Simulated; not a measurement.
Species: NO2, charge 0, doublet. NO2 (SMILES [O]N=O, doublet).
B3LYP-D3(BJ)/def2-TZVP minimum from the program:
```xyz
3

N      0.0007    -0.0065     0.3208
O      0.0274     1.0999    -0.1182
O     -0.0281    -1.0942    -0.1625
```
Charge 0, spin multiplicity 2.

Total energies in hartree. Radicals and triplets start from unrestricted determinants; spin-orbit coupling is neglected. Correlated methods leave the cores frozen. No relativity.

| species | HF/cc-pVTZ | CCSD(T)/cc-pVTZ | HF/cc-pVQZ | CCSD(T)/cc-pVQZ | CCSDT(Q)/cc-pVTZ |
|---|---|---|---|---|---|
| 1: NO2 (SMILES [O]N=O, doublet) | -204.11090 | -204.80004 | -204.12679 | -204.86252 | -204.80346 |
| 2: N (quartet) | -54.40069 | -54.51471 | -54.40372 | -54.52482 | -54.51507 |
| 3: O (triplet) | -74.81176 | -74.97396 | -74.81729 | -74.99357 | -74.97430 |

Work out the enthalpy of formation at 298 K (by atomisation, with harmonic B3LYP-D3(BJ) thermal terms and the atoms' measured values of the G2/97 table; no spin-orbit terms) in kcal/mol: take Hartree-Fock from cc-pVQZ, extrapolate the CCSD(T) correlation energy as X^-3 (X = 3, 4), and add CCSDT(Q) - CCSD(T) in cc-pVTZ. The further terms named in the bracket sum to +0.37504 hartree. 1 hartree = 627.51 kcal/mol.


Species 1: correlation (64·(-0.73573) - 27·(-0.68914))/37 = -0.76973; step -0.00342; E1 = -204.12679 + (-0.76973) + (-0.00342) = -204.89994
Species 2: correlation (64·(-0.12110) - 27·(-0.11402))/37 = -0.12627; step -0.00036; E2 = -54.40372 + (-0.12627) + (-0.00036) = -54.53035
Species 3: correlation (64·(-0.17628) - 27·(-0.16220))/37 = -0.18655; step -0.00034; E3 = -74.81729 + (-0.18655) + (-0.00034) = -75.00418
+1·E1 -1·E2 -2·E3 +0.37504 = 0.01381 hartree = 8.7 kcal/mol. Measured: 8.1 kcal/mol, 34.0 kJ/mol (Active Thermochemical Tables 1.112 (ions: stationary electron), as tabulated in the package chemicals); atomic spin-orbit terms, which the calculations lack, would raise the computed values. The composite differs from it by +0.5 kcal/mol; core, relativistic and spin-orbit terms are not in it.
